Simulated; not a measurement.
Consider the formal loss of a carbene: `C[C@H]1C[C@@H]1C` → `CC1CC1` + `[CH2]` (triplet).

Program: an electronic-structure code. Geometries: PBE0-D4/def2-TZVP. ΔE: electronic, gas phase. CCSD(T)/CBS is the MP2 limit (def2-TZVPP, def2-QZVPP) plus CCSD(T) − MP2 in def2-TZVPP, frozen cores. This one scheme is used for every species. DFT in def2-TZVPP. B3LYP here is the variant with VWN-RPA as its local correlation; programs differ in this. Triplets are unrestricted, without spin–orbit coupling.

```tsv
level	ΔE (eV)	difference from CCSD(T)/CBS
PBE-D4	4.64	0.05
r2SCAN-D4	4.35	-0.24
PBE0-D4	4.56	-0.03
B3LYP-D4	4.50	-0.09
ωB97X-V	4.69	0.10
ωB97M-V	4.61	0.02
B2PLYP	4.47	-0.12
PBE	4.57	-0.02
r2SCAN	4.32	-0.27
PBE0	4.50	-0.09
B3LYP	4.39	-0.20
HF/def2-TZVPP	3.04	-1.55
MP2/def2-TZVPP	4.62	0.03
SCS-MP2/def2-TZVPP	4.61	0.02
CCSD/def2-TZVPP	4.36	-0.23
CCSD(T)/def2-TZVPP	4.47	-0.12
HF/def2-QZVPP	3.04	-1.55
MP2/def2-QZVPP	4.68	0.09
SCS-MP2/def2-QZVPP	4.69	0.10
HF/CBS(def2)	3.04	-1.55
MP2/CBS(def2)	4.73	0.14
CCSD/CBS(def2)	4.47	-0.12
CCSD(T)/CBS	4.59	0
```

Largest T1 diagnostic among the species: 0.011.

From PBE to PBE0 (25 % exact exchange), in def2-TZVPP and without D4, ΔE moves by −0.07 eV. The D4 term adds +0.11 eV with B3LYP and +0.06 eV with PBE0; it sums over pairs of atoms, weighted by their polarisabilities, and B3LYP, whose exchange is more repulsive, gets the larger term. In def2-TZVPP, CCSD(T) changes the Hartree–Fock value by +1.43 eV (the triples alone add +0.12 eV) and MP2 changes it by +1.57 eV.

CCSD(T)/CBS has its own doubt, a few kJ/mol and more with outer-core shells, so smaller differences from it don't rank the levels.

Wall times of runs on species here (3 to 15 atoms): PBE0-D4/def2-TZVPP single point (3 runs), 0.5 to 5.5 s each; r2SCAN-D4/def2-TZVPP single point (3 runs), 0.91 to 9 s each; wB97M-V/def2-TZVPP single point (3 runs), 1.6 to 21 s each; CCSD(T)/def2-TZVPP single point (3 runs), 1 s to 20 min each. They ran on 2 to 4 threads of various AMD EPYC and Arm Neoverse processors. The hosts were shared, and the program was a development build.
